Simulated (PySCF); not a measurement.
A PySCF script (with the pyscf-properties extension) for the NMR shieldings of `C1C[C@@H](C)[P@H]1=S`, C$_{4}$H$_{9}$PS, on a GFN2-xTB geometry:

```python
import basis_set_exchange as bse
import numpy as np
from pyscf import gto, dft
from pyscf.prop import nmr

atoms = """
C    -1.663955   -0.470674    0.306810
C    -0.493669   -0.272743   -0.639932
C     0.810015   -0.956708   -0.171216
C     1.447919    0.248903    0.545600
P     0.308329    1.399919   -0.362480
S    -0.550923    2.936159    0.421983
H    -1.997906   -1.506956    0.295399
H    -2.495914    0.168169    0.014310
H    -1.379245   -0.204802    1.324323
H    -0.786390   -0.507693   -1.665062
H     0.642864   -1.819483    0.472403
H     1.414433   -1.270383   -1.021490
H     2.519481    0.380983    0.408335
H     1.224805    0.269467    1.614139
H     0.995743    1.613833   -1.565034
"""
names = dict.fromkeys(["C", "P", "S", "H"], "pcSseg-1")
basis = {el: gto.basis.parse(bse.get_basis(n, elements=[el], fmt="nwchem")) for el, n in names.items()}
mol = gto.M(atom=atoms, basis=basis, charge=0, verbose=0)
mf = dft.RKS(mol, xc="PBE0")
mf.grids.level = 2
mf.grids.alignment = dft.numint.BLKSIZE   # the property module wants whole blocks of grid points
mf.conv_tol = 1e-9
mf.kernel()

calc = nmr.RKS(mf)   # GIAO
C = mf.mo_coeff
Co = C[:, mf.mo_occ > 0]
resp = mf.gen_response(singlet=True, hermi=2)
def vind(x):   # induced exchange potential for any number of trial vectors
    d = np.einsum("pi,xij,qj->xpq", C, 2 * x.reshape(-1, C.shape[1], Co.shape[1]), Co, optimize=True)
    return np.einsum("xpq,pi,qj->xij", resp(d - d.transpose(0, 2, 1)), C, Co, optimize=True).ravel()
mo1, _ = nmr.rhf.solve_mo1(calc, with_cphf=vind)
sigma = calc.kernel(mo1)
for i, s in enumerate(sigma):   # ppm
    print("%2d %-2s %9.2f" % (i, mol.atom_pure_symbol(i), np.trace(s) / 3))
```

Question: What does it print?

Answer: 
```
 0 C     170.99
 1 C     140.96
 2 C     163.70
 3 C     148.57
 4 P     316.58
 5 S     728.35
 6 H      30.42
 7 H      30.26
 8 H      30.26
 9 H      29.15
10 H      30.17
11 H      29.63
12 H      29.09
13 H      29.22
14 H      24.31
```

These numbers come from an equivalent density-fitted implementation of the same equations, which agrees with the script to about 0.01 ppm for H and up to a few tenths of a ppm for heavy atoms, so last digits may differ.

Question: Turn these shieldings into chemical shifts. Chemical shifts δ = σref − σ; TMS for ¹³C (σref 186.93) and ¹H (σref 31.72); ³¹P (σref 318.38) against H3PO4; ³³S (σref 503.73) vs CS2, all at this level.

Answer: Averaging equivalent atoms: C 1: 46.0; C 3: 38.4; C 2: 23.2; C 0: 15.9; P 4: 1.8; S 5: -225; H 14: 7.41; H 12: 2.63; H 9: 2.56; H 13: 2.50; H 11: 2.09; H 10: 1.54; H 6/7/8: 1.41 ppm. Experimental scales use liquid or dissolved standards, which lie at an offset from isolated H3PO4.

Size and cost of the density-fitted run: 161 basis functions, of the order of 60 core-seconds.
